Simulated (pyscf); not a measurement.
# Hydrogen abstraction: `[CH3][GeH2][Cl]` + `[H]` [doublet] -> `[CH3][GeH][Cl]` [doublet] + `[H][H]`

Gas phase, doublet surface, charge 0. Bonds broken: Ge2–H6. Bonds formed: H6–H7. Structures and frequencies: ωB97X-D3(BJ)/def2-SVP in PySCF.

Transition state (Å):

```xyz
9

C      0.3496    -0.7113    -0.0978
Ge    -0.0058     1.1569    -0.4776
H      1.1790    -0.7967     0.6191
H      0.6268    -1.2351    -1.0244
H     -0.5445    -1.1902     0.3303
H     -0.3191     1.9794     0.8418
H     -0.5502     2.6827     1.9977
H     -1.1178     1.3569    -1.5178
Cl     1.7999     2.0108    -1.3146
```

One imaginary mode, 725i cm⁻¹; descent along it reached the two sides named.

| bond | change | reactant side (Å) | saddle | product side |
|---|---|---|---|---|
| Ge2–H6 | breaks | 1.534 | 1.586 | 3.3 |
| H6–H7 | forms | 3.4 | 1.373 | 0.761 |

Electronic energies relative to the separated reactants (kcal/mol):

| level | barrier | reaction energy | reverse barrier |
|---|---|---|---|
| ωB97X-D3(BJ)/def2-TZVP | 3.0 | -18.6 | 21.5 |
| PBE/def2-TZVP | -0.9 | -21.7 | 20.8 |
| r²SCAN/def2-TZVP | -2.3 | -22.3 | 20.1 |
| B3LYP-D3(BJ)/def2-TZVP | -1.3 | -23.5 | 22.2 |
| PBE0-D3(BJ)/def2-TZVP | 0.5 | -19.3 | 19.8 |
| M06-2X/def2-TZVP | 3.5 | -23.5 | 27.0 |
| ωB97M-D3(BJ)/def2-TZVP | 3.0 | -20.7 | 23.7 |
| HF/def2-TZVP | 9.0 | -13.7 | 22.6 |

With ωB97M-D3(BJ)/def2-TZVP energies and thermal terms (ideal gas, 1 atm, RRHO with modes under 100 cm⁻¹ raised to 100, one conformer, R ln 2 for rigid chiral ones), in kcal/mol:

```csv
T (K),ΔH‡,ΔG‡,ΔH,ΔG
298,1.8,7.8,-19.7,-21.2
600,1.5,14.1,-19.8,-22.7
900,1.4,20.4,-20.2,-24.0
1200,1.2,26.7,-20.9,-25.2
```

At PBE, r²SCAN, B3LYP-D3(BJ) this geometry lies under the reactants; that is no barrier but a single point on another level's saddle; such a level's own saddle, if it has one, lies nearer that side and is low. One saddle was located; it need not be the lowest between these sides. The angle at the transferred H is 178°. Elements up to Kr have no core potential and no relativistic terms here.
